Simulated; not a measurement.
in.yaml

```yaml
crystal:
  periodic: [false, false, false]
  atoms:
    - {symbol: Si, position_ang: [0.000000, 0.000000, 0.000000]}
    - {symbol: Ga, position_ang: [0.000000, 0.000000, 3.944000]}
basis:
  gaussian: {orbitals: 6-31G}
magnetization: {spin_polarized: false, initial_magnetization: 3}
hamiltonian: {xc: hf}
output: {orbitals: {seedname: orbitals}}
```

```sh
$ dft run in.yaml --threads 1 --pin off --events-out ev --progress --plain --max-ram 2393MiB
```

Log:

```
392 factors; integrals over basis functions are off by at most 3.3e-4 eV
mean field evaluation 1: about -60183.5326 eV, gradient 6.1e0 eV
mean field evaluation 2: about -60183.5366 eV, gradient 6.1e0 eV
mean field evaluation 4: about -60183.6958 eV, gradient 5.1e0 eV
mean field evaluation 8: about -60184.2180 eV, gradient 1.5e0 eV
mean field evaluation 16: about -60184.4169 eV, gradient 2.8e-3 eV
mean field evaluation 32: about -60183.7058 eV, gradient 3.7e0 eV
mean field evaluation 64: about -60184.1293 eV, gradient 2.3e0 eV
mean field evaluation 96: about -60183.8177 eV, gradient 3.3e0 eV
mean field evaluation 128: about -60183.6709 eV, gradient 1.7e0 eV
mean field evaluation 160: about -60183.6988 eV, gradient 5.2e-1 eV
mean field evaluation 192: about -60184.0439 eV, gradient 3.1e0 eV
mean field evaluation 224: about -60181.8614 eV, gradient 5.7e0 eV
mean field -60184.41687075 eV, -2211.7365255370 hartree, gradient 6.4e-6 eV, S^2 3.750000; 5 other end points of the search recorded, 0 dependent functions left out
reference -60184.41687075 eV, -2211.7365255370 hartree; 24, 21 occupied and 18, 21 virtual orbitals, 392 factors
Total energy: -60184.41687075 eV, -2211.7365255370 hartree
```

Ran on 1 thread of Arm Neoverse V1, shared host: 2 s wall, 0.08 GiB peak host memory.
